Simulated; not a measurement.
The structure below was handed to an optimiser as a first guess. [AlF3]+, multiplicity 4.

```xyz
4

Al     0.0120     0.0402     0.0331
F     -1.4113    -0.8732     0.0200
F      0.0164     1.4893    -0.6265
F      1.3829    -0.6563     0.5734
```
Charge +1, spin multiplicity 4.

Problem. Describe the outcome of relaxing it with PBE/def2-TZVP, unrestricted.

Solution. After 13 energy evaluations the energy has fallen by 84.6 kcal/mol and the intended bonds are there, in a shape that is pyramidal, angles summing to 228°. The end point (Cs): minimum.

Final geometry:
```xyz
4

Al    -0.1886     0.1049     0.9591
F     -1.3120    -0.5404    -0.3103
F      0.1043     0.7815    -0.8495
F      1.3963    -0.3460     0.2008
```

At this level the state lies 115.7 kcal/mol above the end found at multiplicity 2. At the end point <S²> = 3.76. Bonds are judged by distance (1.2 times the sum of covalent radii, 1.32 for bridging hydrogen, 1.5 where pieces are held stiffly; atoms across a flat four-ring of two O, N, S or halogen bridges, and doubly bridged s-block atoms, are not joined).
